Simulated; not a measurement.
A run for the program: R-B97M-V/def2-TZVPPD on CH2O (SMILES C=O). Files ending in .json are basis or fitting sets from the Basis Set Exchange.

Input:
```yaml
crystal:
  periodic: [false, false, false]
  atoms:
    - {symbol: C, position_ang: [0.44806166, -0.36434719, 3.84108980]}
    - {symbol: O, position_ang: [-0.47937629, -0.67452895, 3.14584957]}
    - {symbol: H, position_ang: [0.44247858, -0.54008709, 4.93317442]}
    - {symbol: H, position_ang: [1.35544732, 0.11273602, 3.42521397]}
basis:
  gaussian:
    orbitals: def2-TZVPPD.json
hamiltonian:
  xc: {name: B97M-V}
scf: {lower_state_search: off}
```

The log:

```
WARN dft: RAYON_NUM_THREADS=1 ignored (pool sized by the plan → 1); use --threads N
Functional definition: B97M-V
these checks for a lower state are left out or cut short: stability, starts, cluster_reference, orbital_swaps, neighbouring_geometries, increment
integrals: 0.02 GiB planned
476 factors; their error is unknown
mean field: 0.28 GiB planned
mean field evaluation 1: about -3113.2439 eV, gradient 4.1e1 eV
mean field evaluation 2: about -3103.5453 eV, gradient 8.1e1 eV
mean field evaluation 4: about -3116.4215 eV, gradient 2.8e0 eV
mean field evaluation 8: about -3116.4267 eV, gradient 7.9e-2 eV
mean field evaluation 16: about -3116.4267 eV, gradient 1.9e-6 eV
mean field -3116.42670984 eV, -114.5265691968 hartree, gradient 2.0e-6 eV, S^2 0.000000; 0 other end points of the search recorded, 0 dependent functions left out
reference -3116.42676434 eV, -114.5265711996 hartree; 8, 8 occupied and 103, 103 virtual orbitals, 476 factors
Total energy: -3116.42676434 eV, -114.5265711996 hartree
Checks for a lower state left out: stability, starts, cluster_reference, orbital_swaps, neighbouring_geometries, increment
```

The run converged.

Cost: roughly 0.7 core-seconds.
